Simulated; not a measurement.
# How the interlayer binding energy of tetradymite Sb₂Te₃ moves with the method

No measured value is used here.

```json
[
 {"level (code)": "LDA", "value (meV/Å²)": "20.7", "cell (Å³/atom)": "30.72"},
 {"level (code)": "PBE", "value (meV/Å²)": "3.0", "cell (Å³/atom)": "34.13"},
 {"level (code)": "PBEsol", "value (meV/Å²)": "12.2", "cell (Å³/atom)": "31.47"},
 {"level (code)": "PBE-D3(BJ)", "value (meV/Å²)": "(withheld)", "cell (Å³/atom)": "31.48"},
 {"level (code)": "PBE-D4", "value (meV/Å²)": "(withheld)", "cell (Å³/atom)": "31.45"},
 {"level (code)": "rVV10", "value (meV/Å²)": "(withheld)", "cell (Å³/atom)": "34.16"},
 {"level (code)": "r²SCAN", "value (meV/Å²)": "6.1", "cell (Å³/atom)": "34.07"},
 {"level (code)": "r²SCAN-D4", "value (meV/Å²)": "16.7", "cell (Å³/atom)": "33.05"},
 {"level (code)": "r²SCAN+rVV10", "value (meV/Å²)": "20.4", "cell (Å³/atom)": "32.80"},
 {"level (code)": "HSE06-D3(BJ)", "value (meV/Å²)": "40.9", "cell (Å³/atom)": "30.32"},
 {"level (code)": "PBE0-D4", "value (meV/Å²)": "27.1", "cell (Å³/atom)": "31.08"}
]
```

**Question.** What belongs in the gaps?

**Answer.** 
- PBE-D3(BJ), value (meV/Å²): 29.6
- PBE-D4, value (meV/Å²): 28.6
- rVV10, value (meV/Å²): 28.0

LDA: LDA has no dispersion term either, though it tends to give short spacings of layers, chains or molecules. PBE, PBEsol, r²SCAN: the cell comes from a level without a dispersion term, which matters for the spacing of layers, chains or molecules. Each level is taken at its own relaxed cell. The program's density-functional and Hartree–Fock values are scalar-relativistic unless marked +SOC, with PAW data made under PBE.
